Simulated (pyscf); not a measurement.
Elementary routes open to •H₂Si–NH–SiH₃ (SMILES [SiH2]N[SiH3]) + NH₃ (SMILES N) in the gas phase (doublet surface):
A. H₃Si–NH–SiH₃ (SMILES [SiH3]N[SiH3]) + NH₂• (SMILES [NH2]) (H–N broken; H–Si formed)
B. H₂N–SiH₂–NH–SiH₃ (SMILES N[SiH2]N[SiH3]) + H• (SMILES [H]) (H–N broken; N–Si formed)

Optimised with ωB97X-D3(BJ)/def2-SVP in PySCF.

**Question.** Rank the routes by free-energy barrier at 298 K, lowest first, for ωB97M-D3(BJ)/def2-TZVP energies (ideal gas, 1 atm, RRHO with modes under 100 cm⁻¹ raised to 100, one conformer, R ln 2 for chiral ones without a mode under 150 cm⁻¹).

**Answer.** B (27.6 kcal/mol), A (28.7 kcal/mol)

Route B is the fastest of these, ahead of the next by 1.0 kcal/mol. The most stable products are those of B (ΔG = +1.3 kcal/mol), so kinetics and thermodynamics agree. At 1200 K A takes the lead. B: On the reactant side the descent ends in a complex (not fully relaxed), 6.7 kcal/mol under the separated species and 28.3 kcal/mol under the saddle at ωB97X-D3(BJ)/def2-TZVP. Only these routes are compared; each barrier is that of the saddle found, and lower ones may exist.
